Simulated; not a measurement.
**Volume per atom (Å³) in related cells**

A. Sn (grey tin, Fd-3m)
B. Sn (white tin, I4₁/amd)

Computed with an electronic-structure code (plane waves, PAW), its PAW set soft_1. Each column's cells are at rest at that level. Cells are local rest points, mostly with their start's symmetry.

| system | PBE | r2SCAN (own geometry) |
|---|---|---|
| A | 36.87 | 35.44 |
| B | 28.43 | 27.64 |

With PBE the value of A exceeds that of B by 8.44 Å³. With r2SCAN (own geometry) the value of A exceeds that of B by 7.8 Å³.

The program is a code for electronic structure.
